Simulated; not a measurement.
I need a single point in a Gaussian basis of C₅H₈, SMILES C=C=C(C)C. Use the DFT code, driven from Python. Level of theory: revpbe0, 6-31G* basis, multiplicity 1.

| atom | x (Å) | y (Å) | z (Å) |
| --- | --- | --- | --- |
| C | -1.7887 | 0.6102 | -1.4108 |
| C | -0.8551 | 0.2959 | -0.6588 |
| C | 0.1070 | -0.0579 | 0.0970 |
| C | 0.8975 | 0.9126 | 1.0375 |
| C | 0.6792 | -1.4694 | 0.1102 |
| H | -2.8607 | 0.5994 | -1.0747 |
| H | -1.6259 | 1.0321 | -2.4186 |
| H | 0.7734 | 0.5753 | 2.0701 |
| H | 0.3901 | 1.9214 | 1.0233 |
| H | 1.8884 | 0.9850 | 0.8143 |
| H | 0.5731 | -1.8938 | 1.1506 |
| H | 1.7536 | -1.4607 | -0.1395 |
| H | 0.0887 | -2.0850 | -0.5857 |

The script, `c5h8.py`:
```python
"""Single point of C5H8 in a Gaussian basis."""

from pathlib import Path

import dft as az
import numpy as np


def main() -> None:
    geometry_ang = [
        ("C", (-1.7887, 0.6102, -1.4108)),
        ("C", (-0.8551, 0.2959, -0.6588)),
        ("C", (0.107, -0.0579, 0.097)),
        ("C", (0.8975, 0.9126, 1.0375)),
        ("C", (0.6792, -1.4694, 0.1102)),
        ("H", (-2.8607, 0.5994, -1.0747)),
        ("H", (-1.6259, 1.0321, -2.4186)),
        ("H", (0.7734, 0.5753, 2.0701)),
        ("H", (0.3901, 1.9214, 1.0233)),
        ("H", (1.8884, 0.985, 0.8143)),
        ("H", (0.5731, -1.8938, 1.1506)),
        ("H", (1.7536, -1.4607, -0.1395)),
        ("H", (0.0887, -2.085, -0.5857)),
    ]
    system = az.Crystal.molecule()
    for symbol, xyz in geometry_ang:
        system = system.atom(symbol, xyz)

    model = (
        system.calculation()
        .basis(gaussian="6-31G*")
        .functional("REVPBE0")  # exchange and correlation
        .forces()  # eV per angstrom
        .orbitals()
    )
    result = model.run(threads=1, backend="cpu", runs_dir="out")
    summary = result.report

    print(f"E = {summary['free_energy_ev']:.6f} eV = {summary['free_energy_ev'] / 27.211386246:.7f} Ha")
    print("converged:", summary["converged"], " doubts:", summary["published_state_doubts"] or "none")

    field = summary["mean_field"]
    print("<S^2> =", round(abs(field["state"]["spin_squared"]), 4), " relativity:", field["relativity"])
    print("passes:", field["passes"])
    if "symmetry" in field:
        print("occupied orbitals by irrep:", field["symmetry"]["occupied"])

    symbols = [site.symbol for site in system.cartesian_sites]
    print("forces (eV/A)")
    for symbol, f in zip(symbols, summary["forces_ev_ang"]):
        print(f"  {symbol:2s} {f[0]:9.4f} {f[1]:9.4f} {f[2]:9.4f}")

    charges = summary["charge_distribution"]
    print("dipole moment", round(4.803205 * float(np.linalg.norm(charges["dipole_moment_e_ang"])), 3), "D")
    print("Mulliken:", [(s, round(q, 3)) for s, q in zip(symbols, charges["mulliken_charges_e"])])

    lines = Path(summary["orbitals_path"]).read_text().splitlines()
    field_of = lambda key: [line.split("=")[1].strip() for line in lines if line.startswith(key)]
    orbitals = [(27.211386 * float(e), s, float(n)) for e, s, n in zip(field_of("Ene="), field_of("Spin="), field_of("Occup="))]
    homo = max(e for e, _, n in orbitals if n > 0.5)
    lumo = min(e for e, _, n in orbitals if n < 0.5)
    print(f"HOMO {homo:.3f} eV, LUMO {lumo:.3f} eV, gap {lumo - homo:.3f} eV")


if __name__ == "__main__":
    main()
```

Output of `python c5h8.py`:
```text
E = -5311.322471 eV = -195.1875007 Ha
converged: True  doubts: none
<S^2> = 0.0  relativity: none
passes: {'evaluations': 16, 'products': 12}
occupied orbitals by irrep: [{'A': 19}, {'A': 19}]
forces (eV/A)
  C    -5.1782    1.9544   -3.3674
  C     2.2401   -0.7230    1.8457
  C     3.6612   -0.3599    2.3166
  C    -5.1585    0.4283    0.2750
  C    -0.7760   -0.0688    0.6681
  H     0.9243   -0.0793   -0.3573
  H    -0.0900   -0.3023    0.3447
  H     0.2062   -0.2357    0.1363
  H     0.7650   -0.7708   -0.1678
  H     3.0653    0.1922   -0.8645
  H     0.1556    0.2273   -0.8882
  H    -0.2869   -0.1161   -0.0831
  H     0.4718   -0.1463    0.1417
dipole moment 0.511 D
Mulliken: [('C', -0.659), ('C', 0.4), ('C', -0.105), ('C', -0.546), ('C', -0.538), ('H', 0.177), ('H', 0.182), ('H', 0.178), ('H', 0.176), ('H', 0.198), ('H', 0.171), ('H', 0.18), ('H', 0.186)]
HOMO -6.708 eV, LUMO 1.242 eV, gap 7.950 eV
```

What to keep in mind:
- Total energies depend on the basis set; only differences at equal settings carry meaning.
- The geometry is a force-field or estimated start, not a minimum of this method, and the basis set is short of its limit.
- Levels such as HOMO and LUMO are orbital energies: with these approximate functionals they aren't the ionisation energy and electron affinity, and their gap isn't the fundamental gap.
- Finished in 4.5 s on 1 thread of Arm Neoverse V2 (shared host), peak memory 0.24 GiB.

(Lines on the test bed's own set-up are left out of the output.)
